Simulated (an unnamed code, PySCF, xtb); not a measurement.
Donors bound to In(Cl)3. Isolated molecules, 0 K electronic values unless said otherwise. One relaxed conformer stands for each flexible species; it need not be the lowest. Strings in code marks are SMILES.

Quantity: electronic binding energy of the ligand (relaxed singlet parts, no counterpoise or zero-point term), in eV.

Level 1: frozen-core CCSD(T)/def2-TZVPP // B3LYP-D3(BJ)/def2-SVP (unnamed code)
Level 2: PBE-D3(BJ)/def2-TZVP // B3LYP-D3(BJ)/def2-SVP (PySCF)
Level 3: frozen-core MP2/def2-TZVPP // B3LYP-D3(BJ)/def2-SVP (unnamed code)
Level 4: GFN2-xTB (xtb)

| species | level 2 | level 3 | level 4 |
|---|---|---|---|
| NH3: [In(Cl)3(NH3)] | 1.29 | 1.42 | 0.97 |
| CH3OH: [In(Cl)3(CH3OH)] | 0.93 | 1.08 | 0.82 |
| CH3CN: [In(Cl)3(CH3CN)] | 0.84 | 1.03 | 0.85 |

Problem. What does level 1 give for each?

Solution. 
- NH3: [In(Cl)3(NH3)]: 1.37
- CH3OH: [In(Cl)3(CH3OH)]: 1.04
- CH3CN: [In(Cl)3(CH3CN)]: 0.97
